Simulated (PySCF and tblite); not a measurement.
Values are calculated unless marked as measured or tabulated.
5 constitutional isomers of C4H5F:

```tsv
isomer	SMILES
A	[F:1][C@@H:2]1[CH:3]=[CH:4][CH2:5]1
B	[CH3:1][C@@H:2]1[CH:3]=[C:4]1[F:5]
C	[F:1][C:2]1=[CH:3][CH2:4][CH2:5]1
D	[CH:1]#[C:2][C@H:3]([CH3:4])[F:5]
E	[CH3:1][C:2]#[C:3][CH2:4][F:5]
```

Protocol: conformer search, at most 6 conformers an isomer, GFN2-xTB geometries, energies PBE0/def2-SVP (D3(BJ) added where defined), GIAO shieldings KT2/pcSseg-1, weights at 298.15 K with GFN2-xTB thermal terms. Programs: PySCF with density fitting and tblite.

(1) What shifts does each isomer give (ppm; of two unlike H on one atom, a is the less shielded)?

Unscaled ¹⁹F shifts at such levels can be off by tens of ppm; differences between conformers or isomers are more reliable. Shifts are unscaled: against experiment ¹³C can be off by 15 ppm or more and ¹H by 0.8 ppm.

Answers

(1) 
A: ¹H (against TMS): 6.46 (H4, 1H), 6.23 (H3, 1H), 5.75 (H2, 1H), 3.04 (H5a, 1H), 2.87 (H5b, 1H). ¹³C (against TMS): 139.2 (C4), 137.9 (C3), 92.5 (C2), 44.8 (C5). ¹⁹F (against CFCl3): -216.1 (F1).

B: ¹H (against TMS): 4.97 (H3, 1H), 2.77 (H2, 1H), 1.32 (H1, 3H). ¹³C (against TMS): 160.3 (C4), 76.0 (C3), 36.5 (C2), 26.3 (C1). ¹⁹F (against CFCl3): -161.5 (F5).

C: ¹H (against TMS): 4.70 (H3, 1H), 3.01 (H5, 2H), 2.09 (H4, 2H). ¹³C (against TMS): 152.9 (C2), 103.3 (C3), 38.5 (C5), 20.5 (C4). ¹⁹F (against CFCl3): -100.1 (F1).

D: ¹H (against TMS): 5.66 (H3, 1H), 2.21 (H1, 1H), 1.58 (H4, 3H). ¹³C (against TMS): 82.4 (C3), 80.3 (C2), 74.7 (C1), 26.1 (C4). ¹⁹F (against CFCl3): -221.0 (F5).

E: ¹H (against TMS): 5.48 (H4, 2H), 2.18 (H1, 3H). ¹³C (against TMS): 86.9 (C2), 75.1 (C3), 74.3 (C4), 5.7 (C1). ¹⁹F (against CFCl3): -268.0 (F5).

Run time: the calculation behind this (10 atoms in its input) needed 77 s of wall time on one thread of Arm Neoverse V1, with a peak memory of 0.56 GiB. The host was shared with other jobs.
